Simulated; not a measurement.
A run for the program: R-CCSD(T)/aug-cc-pV(D+d)Z on CH4S (SMILES CS) with ghost functions, monomers drawn apart or pushed together. Files ending in .json are basis or fitting sets from the Basis Set Exchange.

Input:
```yaml
crystal:
  periodic: [false, false, false]
  atoms:
    - {symbol: C, position_ang: [-0.30975658, 0.77978100, 4.52588976]}
    - {symbol: S, position_ang: [-0.15013251, -0.82620844, 3.67742420]}
    - {symbol: H, position_ang: [-1.21709083, 1.29704480, 4.22075747]}
    - {symbol: H, position_ang: [-0.36850833, 0.56466996, 5.59149390]}
    - {symbol: H, position_ang: [0.55809608, 1.40965268, 4.34140510]}
    - {symbol: H, position_ang: [-0.09727970, -0.33916358, 2.42323306]}
basis:
  gaussian:
    orbitals: aug-cc-pV_D+d_Z.json
    ghost_atoms:
      - {symbol: O, position_ang: [-0.03098846, 0.48258715, 0.03750103]}
      - {symbol: H, position_ang: [-0.75444394, 0.09814165, -0.46915380]}
      - {symbol: H, position_ang: [0.77515782, 0.20624057, -0.41157500]}
magnetization: {spin_polarized: false}
correlation: {method: ccsd_t, electrons: outside_noble_gas}
scf: {lower_state_search: off}
```

The head of its log:

```
WARN dft: RAYON_NUM_THREADS=1 ignored (pool sized by the plan → 1); use --threads N
Functional definition: HF
these checks for a lower state are left out or cut short: stability, starts, cluster_reference, orbital_swaps, neighbouring_geometries, increment
integrals: 0.26 GiB planned
1181 factors; integrals over basis functions are off by at most 1.2e-3 eV
mean field: 0.27 GiB planned
mean field evaluation 1: about -11910.1361 eV, gradient 2.0e1 eV
mean field evaluation 2: about -11910.1360 eV, gradient 2.0e1 eV
mean field evaluation 4: about -11911.3388 eV, gradient 2.3e0 eV
mean field evaluation 8: about -11911.3627 eV, gradient 9.7e-5 eV
mean field -11911.36271761 eV, -437.7345060605 hartree, gradient 1.1e-6 eV, S^2 0.000000; 0 other end points of the search recorded, 0 dependent functions left out
6 core orbitals not correlated
reference -11911.36271761 eV, -437.7345060605 hartree; 7, 7 occupied and 119, 119 virtual orbitals, 1181 factors
```

Task: Give the final energy of this run.

Result: -438.0856 hartree (reference determinant -437.7345, T1 diagnostic 0.010).
